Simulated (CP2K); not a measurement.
# AM1 run of C3H3Cl (SMILES ClC1C=C1)

What is the energy difference between two shapes of C3H3Cl at AM1? 

The results are computed with CP2K 2026.2.

### Step 1. The molecule

The species is C3H3Cl (7 atoms), meant as a singlet with charge 0. SMILES: `ClC1C=C1`. The coordinates come from a GFN2-xTB relaxation.

Bond lengths: Cl1–C2 1.789 Å, C2–C3 1.482 Å, C2–C4 1.481 Å, C3–C4 1.305 Å, C2–H5 1.081 Å, C3–H6 1.061 Å, C4–H7 1.062 Å. Some angles: Cl1–C2–C3 118.9°, Cl1–C2–C4 118.9°, C3–C2–C4 52.3°, C2–C3–C4 63.8°, C2–C4–C3 63.9°, Cl1–C2–H5 109.3°, C3–C2–H5 123.6°, C4–C2–H5 123.7°, C2–C3–H6 144.8°, C4–C3–H6 151.2°.

### Step 2. The energy at AM1

Contents of molecule.inp:

```
&GLOBAL
   PROJECT molecule
   RUN_TYPE ENERGY
   PRINT_LEVEL MEDIUM
&END GLOBAL

&FORCE_EVAL
   METHOD Quickstep
   &DFT
      &QS
         METHOD AM1
         EPS_DEFAULT 1.0E-10
         &SE
            &COULOMB
               CUTOFF [angstrom] 50
               RC_RANGE [angstrom] 0
            &END COULOMB
            &EXCHANGE
               CUTOFF [angstrom] 50
               RC_RANGE [angstrom] 0
            &END EXCHANGE
         &END SE
      &END QS
      &POISSON
         PERIODIC NONE
         POISSON_SOLVER ANALYTIC
      &END POISSON
      &SCF
         SCF_GUESS ATOMIC
         EPS_SCF 1.0E-07
         MAX_SCF 100
         ADDED_MOS 2
         &DIAGONALIZATION
            ALGORITHM STANDARD
         &END DIAGONALIZATION
         &MIXING
            METHOD DIRECT_P_MIXING
            ALPHA 0.4
         &END MIXING
      &END SCF
      &PRINT
         &MOMENTS
            PERIODIC F
            REFERENCE COM
            MAX_MOMENT 1
         &END MOMENTS
         &MO ON
            ENERGIES T
            OCCUPATION_NUMBERS T
            NDIGITS 6
            &EACH
               QS_SCF 0
            &END EACH
            ADD_LAST NUMERIC
         &END MO
         &HIRSHFELD OFF
         &END HIRSHFELD
      &END PRINT
   &END DFT
   &SUBSYS
      &CELL
         ABC 19.3 18.8 19
         PERIODIC NONE
      &END CELL
      &COORD
         Cl    -2.033820    -0.494700    -0.516040
         C     -0.349670     0.105390    -0.574550
         C      0.290150     0.568810     0.679370
         C      0.686690    -0.588510     0.224860
         H     -0.162310     0.550110    -1.541770
         H      0.303340     1.332940     1.415890
         H      1.265630    -1.474040     0.312240
      &END COORD
      &TOPOLOGY
         &CENTER_COORDINATES
         &END CENTER_COORDINATES
      &END TOPOLOGY
   &END SUBSYS
&END FORCE_EVAL
```

Command:

```bash
$ OMP_NUM_THREADS=1 cp2k.psmp molecule.inp > molecule.out
```

The log of the run:

```text
CP2K| version string:                                       CP2K version 2026.2
[...]
 GLOBAL| Method name                                                        CP2K
[...]
 GLOBAL| Run type                                                         ENERGY
[...]
                             - Atoms:                                          7
[...]
                             - Spherical basis functions:                     19
[...]
 Number of electrons:                                                         22
[...]
     1 P_Mix/Diag. 0.40E+00    0.0     0.64303864       -23.9581835875 -2.40E+01
[...]
    23 DIIS/Diag.  0.57E-07    0.0     0.00000007       -29.2596395210 -3.91E-14
  *** SCF run converged in    23 steps ***
  Core-core repulsion energy [eV]:                           1222.59731530180557
  Core Hamiltonian energy [eV]:                             -1269.98618399486099
  Two-electron integral energy [eV]:                        -1497.61282763407826
  Electronic energy [eV]:                                   -2018.79259781190012
  Total energy [eV]:                                         -796.19528251009444
  Atomic reference energy [eV]:                               799.10176198153033
  Heat of formation [kcal/mol]:                                67.02501418385802
[...]
 SE_DIPOLE| Moment [Debye]         -1.99030738      -0.49016006      -0.48935120
 SE_DIPOLE| Derivative [a.u.]       0.00000000       0.00000000       0.00000000
 ENERGY| Total FORCE_EVAL ( QS ) energy [hartree]            -29.259639520988920
[...]
```

It took 0.22 s on 1 thread of Arm Neoverse V2, shared host.

### Step 3. The distorted shape, same level

Contents of calc.inp:

```
&GLOBAL
   PROJECT calc
   RUN_TYPE ENERGY
   PRINT_LEVEL MEDIUM
&END GLOBAL

&FORCE_EVAL
   METHOD Quickstep
   &DFT
      # Quickstep
      &QS
         METHOD AM1
         EPS_DEFAULT 1.0E-10
         &SE
            &COULOMB
               CUTOFF [angstrom] 50
               RC_RANGE [angstrom] 0
            &END COULOMB
            &EXCHANGE
               CUTOFF [angstrom] 50
               RC_RANGE [angstrom] 0
            &END EXCHANGE
         &END SE
      &END QS
      &POISSON
         PERIODIC NONE
         POISSON_SOLVER ANALYTIC
      &END POISSON
      &SCF
         SCF_GUESS ATOMIC
         EPS_SCF 1.0E-07
         MAX_SCF 100
         ADDED_MOS 2
         &DIAGONALIZATION
            ALGORITHM STANDARD
         &END DIAGONALIZATION
         &MIXING
            METHOD DIRECT_P_MIXING
            ALPHA 0.4
         &END MIXING
      &END SCF
      # extra output
      &PRINT
         &MOMENTS
            PERIODIC F
            REFERENCE COM
            MAX_MOMENT 1
         &END MOMENTS
         &MO ON
            ENERGIES T
            OCCUPATION_NUMBERS T
            NDIGITS 6
            &EACH
               QS_SCF 0
            &END EACH
            ADD_LAST NUMERIC
         &END MO
         &HIRSHFELD OFF
         &END HIRSHFELD
      &END PRINT
   &END DFT
   &SUBSYS
      # vacuum box
      &CELL
         ABC 19.3 18.8 19
         PERIODIC NONE
      &END CELL
      &COORD
         Cl    -2.033820    -0.494700    -0.516040
         C     -0.712387     0.348249    -0.854337
         C      0.290150     0.568810     0.679370
         C      0.686690    -0.588510     0.224860
         H     -0.162310     0.550110    -1.541770
         H      0.303340     1.332940     1.415890
         H      1.265630    -1.474040     0.312240
      &END COORD
      &TOPOLOGY
         &CENTER_COORDINATES
         &END CENTER_COORDINATES
      &END TOPOLOGY
   &END SUBSYS
&END FORCE_EVAL
```

Command:

```bash
$ OMP_NUM_THREADS=1 cp2k.psmp -i calc.inp > calc.out 2>&1
```

The log of the run:

```text
CP2K| version string:                                       CP2K version 2026.2
[...]
 GLOBAL| Method name                                                        CP2K
[...]
 GLOBAL| Run type                                                         ENERGY
[...]
                             - Atoms:                                          7
[...]
                             - Spherical basis functions:                     19
[...]
 Number of electrons:                                                         22
[...]
     1 P_Mix/Diag. 0.40E+00    0.0     0.67855622       -24.0113969008 -2.40E+01
[...]
    30 DIIS/Diag.  0.78E-07    0.0     0.00000010       -29.1203881403 -9.59E-14
  *** SCF run converged in    30 steps ***
  Core-core repulsion energy [eV]:                           1195.59683213492826
  Core Hamiltonian energy [eV]:                             -1261.02642243628088
  Two-electron integral energy [eV]:                        -1453.95293887168077
  Electronic energy [eV]:                                   -1988.00289187212093
  Total energy [eV]:                                         -792.40605973719289
  Atomic reference energy [eV]:                               799.10176198153033
  Heat of formation [kcal/mol]:                               154.40657410730017
[...]
 SE_DIPOLE| Moment [Debye]         -0.91070086       0.28367620      -0.45637873
 SE_DIPOLE| Derivative [a.u.]       0.00000000       0.00000000       0.00000000
 ENERGY| Total FORCE_EVAL ( QS ) energy [hartree]            -29.120388140284568
[...]
```

It took 0.22 s on 1 thread of Arm Neoverse V2, shared host.

### Step 4. What came out

Level: AM1.

| quantity | value |
| --- | --- |
| first shape: total energy | -29.25964 Eh |
| first shape: dipole moment | 2.11 D |
| first shape: HOMO energy | -10.65 eV |
| first shape: LUMO energy | 0.52 eV |
| first shape: HOMO–LUMO gap | 11.16 eV |
| first shape: heat of formation | 67.0 kcal/mol |
| distorted shape: total energy | -29.12039 Eh |
| distorted shape: dipole moment | 1.06 D |
| distorted shape: HOMO energy | -8.63 eV |
| distorted shape: LUMO energy | 0.38 eV |
| distorted shape: HOMO–LUMO gap | 9.01 eV |
| distorted shape: heat of formation | 154.4 kcal/mol |
| energy change with the atoms displaced | 3.789 eV |

With the atoms displaced the energy rises by 3.79 eV (87 kcal/mol). The first shape isn't relaxed at this level, so the change isn't measured from a minimum.
